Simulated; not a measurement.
Reaction: CHN (formonitrile, SMILES C#N) → CHN (methanidylidyneazanium, SMILES [NH+]#[C-])
Each species at its own B3LYP-D3(BJ)/def2-TZVP minimum.

Total energies in hartree. UHF or UKS for unpaired electrons; spin-orbit terms are left out. Correlated methods leave the cores frozen. No relativity.

| species | HF/cc-pVTZ | CCSD(T)/cc-pVTZ | HF/cc-pVQZ | CCSD(T)/cc-pVQZ | CCSDT(Q)/cc-pVQZ |
|---|---|---|---|---|---|
| 1: CHN (SMILES C#N) | -92.90894 | -93.27480 | -92.91529 | -93.30107 | -93.30243 |
| 2: CHN (SMILES [C-]#[NH+]) | -92.89264 | -93.25116 | -92.89921 | -93.27754 | -93.27877 |

Work out the isomerisation energy (enthalpy at 298 K, B3LYP-D3(BJ) rigid-rotor harmonic-oscillator terms) in kJ/mol: take Hartree-Fock from cc-pVQZ, extrapolate the CCSD(T) correlation energy as X^-3 (X = 3, 4), and add CCSDT(Q) - CCSD(T) in cc-pVQZ. The further terms named in the bracket sum to -0.00048 hartree. 1 hartree = 2625.5 kJ/mol.


Species 1: correlation (64·(-0.38578) - 27·(-0.36586))/37 = -0.40032; step -0.00136; E1 = -92.91529 + (-0.40032) + (-0.00136) = -93.31697
Species 2: correlation (64·(-0.37833) - 27·(-0.35852))/37 = -0.39279; step -0.00123; E2 = -92.89921 + (-0.39279) + (-0.00123) = -93.29323
-1·E1 +1·E2 -0.00048 = 0.02326 hartree = 61.1 kJ/mol. From measured enthalpies of formation at 298 K: 15.0 kcal/mol (Active Thermochemical Tables 1.112 (ions: stationary electron), as tabulated in the package chemicals). The calculations leave out spin-orbit terms. The composite differs from it by -1.6 kJ/mol; core, relativistic and spin-orbit terms are not in it.
